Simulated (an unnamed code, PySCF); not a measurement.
A series of substituents X on one scaffold: allyl-X. Gas-phase values, no solvent. One relaxed conformer stands for each flexible species; it need not be the lowest. Strings in code marks are SMILES.

Quantity: vertical ionisation energy (energy after one electron is removed minus that of the parent at the parent's geometry), in eV.

Level 1: B3LYP-D3(BJ)/def2-TZVP (PySCF)
Level 2: PBE-D3(BJ)/def2-TZVP // B3LYP-D3(BJ)/def2-TZVP (PySCF)
Level 3: frozen-core MP2/cc-pVTZ // B3LYP-D3(BJ)/def2-TZVP (unnamed code)
Level 4: minus the HOMO energy of B3LYP-D3(BJ)/def2-TZVP (PySCF)

| species | level 1 | level 2 | level 3 | level 4 |
|---|---|---|---|---|
| `C=CCC` (C–C–C–C torsion 120°) | … | 9.58 | … | 7.15 |
| `C=CC` | 9.78 | 9.75 | 10.05 | … |
| `C=CC[SeH]` (C–C–C–Se torsion -115°, C–C–Se–H torsion 57°) | … | 8.53 | 8.89 | 6.34 |
| `BCC=C` | 9.47 | … | 9.82 | 7.04 |
| `C=CCF` (C–C–C–F torsion 0°) | 10.10 | 9.97 | 10.40 | 7.48 |

### Question
Complete the blanks.

### Answer

- `C=CCC` (C–C–C–C torsion 120°), level 1: 9.64
- `C=CCC` (C–C–C–C torsion 120°), level 3: 9.97
- `C=CC`, level 4: 7.15
- `C=CC[SeH]` (C–C–C–Se torsion -115°, C–C–Se–H torsion 57°), level 1: 8.72
- `BCC=C`, level 2: 9.38
